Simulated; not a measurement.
# Anatase TiO₂ (metastable phase): elastic constant C13 by level of theory

No measured value is used here.

```csv
level (code),value (GPa),cell (Å³/atom)
LDA,160,11.02
PBE,[?],11.67
PBEsol,150,11.31
r²SCAN,[?],11.40
HSE06,159,11.30
PBE0,159,11.29
```

Complete the blanks.


- PBE, value (GPa): 141
- r²SCAN, value (GPa): 153

Each level is taken at its own relaxed cell. Cutoffs and k meshes differ between the levels. The program's density-functional and Hartree–Fock values are scalar-relativistic unless marked +SOC, with PAW data made under PBE.
